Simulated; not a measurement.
Input:
A basis named .json is the Basis Set Exchange file of that set.

Input:
```yaml
crystal:
  periodic: [false, false, false]
  atoms:
    - {symbol: F, position_ang: [-0.00000000, -0.00000000, -1.00770435]}
    - {symbol: Cl, position_ang: [0.00000000, 0.00000000, 0.53349054]}
basis:
  gaussian:
    orbitals: def2-QZVPP.json
hamiltonian:
  xc: {name: PBE0}
total_charge: 1
magnetization: {spin_polarized: true, initial_magnetization: 1}
```

Question: What final total energy does it print?

Answer: -559.33148 Eh (PBE0/def2-QZVPP). The basis has 127 functions.
